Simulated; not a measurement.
**Energy profile**

The step: CF₂ + CH₄ → C₂H₄F₂ (CC(F)F); bonds formed: C1–H4, C1–C5; bonds broken: H4–C5 (atoms numbered as in the saddle structure below).

C1  (-0.290, -1.186, 0.125)
F2  (-1.506, -0.930, 0.579)
F3  (-0.361, -1.395, -1.179)
H4  (0.587, -0.560, 0.530)
C5  (0.378, 0.809, 0.032)
H6  (1.323, 0.913, -0.497)
H7  (0.351, 1.309, 0.998)
H8  (-0.482, 1.040, -0.588)
(Å)

Electronic energies by CCSD(T) at an estimated basis limit (MP2 extrapolated from triple and quadruple zeta, plus CCSD(T) − MP2 in triple zeta), on PBE0-D4/def2-TZVP structures; C2H4F2, singlet; no counterpoise correction. Program: an electronic-structure code. Basis: def2-TZVPP and def2-QZVPP. Cores are frozen in the correlated methods. Extrapolation: Hartree–Fock as exp(−7.88 √X), correlation as X^−2.97.

Q: Give the profile in eV, counted from the separated reactants. (Judge from chemistry; the value comes from the calculation.)

A: The calculation gives:
```
                                                                                        point      eV
separated: CF2 (linked as [F][C][F]; C1, F2, F3; singlet) + CH4 (H4, C5, H6, H7, H8; singlet)   0.000
                                                                              start structure  -0.032
                                                                                       saddle   1.535
                                                                                end structure  -2.620
```

The T1 diagnostic stays at or below 0.018. The restricted Hartree–Fock reference is unstable towards an unrestricted one at one or more of these structures. The start structure is not quite a true minimum (one mode of 42i cm⁻¹).

For scale, one of the runs: CCSD(T)/def2-TZVPP, 180 basis functions, launched by `dft run in.yaml --threads 2 --pin off --events-out ev --progress --plain --max-ram 4352MiB`. Hardware: 2 CPU threads, shared host. Wall time 71 s; peak host memory 1.9 GiB.
